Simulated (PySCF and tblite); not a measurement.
The numbers below are computed, except where a source is named.
C₅H₈, numbered as in [CH:1]#[C:2][CH2:3][CH2:4][CH3:5].

Level: B3LYP-D3(BJ)/def2-TZVP (IEF-PCM, chloroform)//GFN2-xTB, thermal terms from GFN2-xTB, symmetry numbers and mirror pairs counted. Conformers within 2.5 kcal/mol (GFN2-xTB free energy) were kept, 6 at most. Run with PySCF (density fitting) and tblite.

Rotational constants are equilibrium values for the commonest isotopes; dipoles come from the energy level named and are polarised by its solvent model.

Torsions listed: C2–C3–C4–C5. Of a mirror pair one member is shown.

| conformer | shape | symmetry |
| --- | --- | --- |
| 1 | 65° | C1 (pair) |
| 2 | 180° | Cs |

**Question.** Give the rotational constants and dipole components.

**Answer.** 
```json
{"conformer": "1", "A (MHz)": "10007", "B (MHz)": "3246", "C (MHz)": "2702", "abs μa (D)": "0.93", "abs μb (D)": "0.52", "abs μc (D)": "0.04", "κ": "-0.85", "Ic−Ia−Ib (u Å²)": "-19.1"}
{"conformer": "2", "A (MHz)": "23397", "B (MHz)": "2274", "C (MHz)": "2156", "abs μa (D)": "1.11", "abs μb (D)": "0.18", "abs μc (D)": "0.00", "κ": "-0.99", "Ic−Ia−Ib (u Å²)": "-9.4"}
```

**Question.** Which type of transition is strongest for conformer 1?

**Answer.** a-type, since that component is clearly the largest; the top is near-prolate.

Timing: the calculation behind this (13 atoms in its input) took 58 s of wall time on one thread of Intel Xeon Platinum 8259CL. The host was shared with other jobs, which can slow a run.
